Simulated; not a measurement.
Chalcopyrite AgGaSe₂ was calculated with LDA (PAW).

Run with plane-wave cutoff 520 eV, 8×8×8 k mesh, Fermi–Dirac smearing 0.01 eV, no spin polarisation, scalar-relativistic PAW data made under PBE.

The volume scan:

| V (Å³/atom) | E − E_lowest (meV/atom) | P (GPa) |
|---|---|---|
| 22.526 | 8.53 | 3.03 |
| 22.996 | 2.05 | 1.43 |
| 23.465 | 0.00 | 0.00 |
| 23.934 | 1.90 | -1.27 |
| 24.403 | 7.32 | -2.41 |

Problem. Estimate the bulk modulus from the pressures at 22.996 and 23.934 Å³/atom, and compare it with a fit to all energies.

Solution. B = −V dP/dV. Between V = 22.996 and 23.934 Å³/atom, dP/dV = (-1.27 − (1.43))/(23.934 − 22.996) = -2.88 GPa per Å³/atom; at the midpoint 23.465 Å³/atom this gives B ≈ 67.5 GPa. The third-order Birch–Murnaghan fit gives V0 = 23.465 Å³/atom, B0 = 67.4 GPa, B′ = 4.8, which lies within 1 % of that estimate.

Shape and atoms are relaxed at each volume.

Note: the bulk modulus comes from volumes at which shape and atoms were relaxed.
